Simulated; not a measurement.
```yaml
crystal:
  periodic: [false, false, false]
  atoms:
    - {symbol: C, position_ang: [-0.089765, 2.823700, -1.018840]}
    - {symbol: C, position_ang: [1.090978, 0.172830, 0.275687]}
    - {symbol: C, position_ang: [-0.632081, -2.575656, 0.463887]}
    - {symbol: O, position_ang: [-0.231691, -0.823280, 2.978455]}
    - {symbol: H, position_ang: [-2.405891, 3.324883, -0.788048]}
    - {symbol: H, position_ang: [1.313460, 4.330386, -2.208271]}
    - {symbol: H, position_ang: [3.471202, -0.073027, 0.241969]}
    - {symbol: H, position_ang: [0.529137, -4.670029, 0.451149]}
    - {symbol: H, position_ang: [-2.850650, -2.611666, -0.433386]}
basis:
  gaussian: {orbitals: "6-31++G**"}
magnetization: {spin_polarized: true, initial_magnetization: 1}
hamiltonian: {xc: {name: B97M-V}}
accuracy: high
output: {forces: true}
```

```sh
$ dft run in.yaml --threads 4 --pin off --events-out ev --progress --plain --max-ram 10444MiB
```

Shortened log:

```
Functional definition: B97M-V
2204 factors; integrals over basis functions are off by at most 4.7e-9 eV
mean field evaluation 1: about -5164.1975 eV, gradient 6.5e1 eV
mean field evaluation 2: about -4620.1402 eV, gradient 1.7e2 eV
mean field evaluation 4: about -5019.9432 eV, gradient 1.4e2 eV
mean field evaluation 8: about -5198.4116 eV, gradient 7.2e0 eV
mean field evaluation 16: about -5201.9315 eV, gradient 1.3e-1 eV
mean field evaluation 32: about -5201.9608 eV, gradient 6.5e-4 eV
mean field evaluation 96: about -5201.7172 eV, gradient 2.4e-4 eV
mean field -5201.96076989 eV, -191.1685322778 hartree, gradient 5.3e-8 eV, S^2 5.182141; 12 other end points of the search recorded, 0 dependent functions left out
reference -5201.96078374 eV, -191.1685327867 hartree; 16, 15 occupied and 90, 91 virtual orbitals, 2204 factors
Total energy: -5201.96078374 eV, -191.1685327867 hartree
Atom 0 at    -0.089765     2.823700    -1.018840 Å, force    -0.180213     0.386991    -0.292071 eV/Å
Atom 1 at     1.090978     0.172830     0.275687 Å, force     0.445367    -0.129804     0.088884 eV/Å
Atom 2 at    -0.632081    -2.575656     0.463887 Å, force    -0.169921    -0.235236     0.043454 eV/Å
Atom 3 at    -0.231691    -0.823280     2.978455 Å, force     0.056755    -0.159643    -0.463590 eV/Å
Atom 4 at    -2.405891     3.324883    -0.788048 Å, force     0.831772    -0.153869    -0.074682 eV/Å
Atom 5 at     1.313460     4.330386    -2.208271 Å, force    -0.515867    -0.516967     0.451554 eV/Å
Atom 6 at     3.471202    -0.073027     0.241969 Å, force    -0.848488     0.089015    -0.000465 eV/Å
Atom 7 at     0.529137    -4.670029     0.451149 Å, force    -0.366677     0.696789    -0.025061 eV/Å
Atom 8 at    -2.850650    -2.611666    -0.433386 Å, force     0.747273     0.022724     0.271979 eV/Å
Dipole moment:    -0.032799     0.126821    -0.151423 e Å
```

In this input the geometry is stretched to more than twice its size. The run converged. The result belongs to that input, not to the molecule as meant.
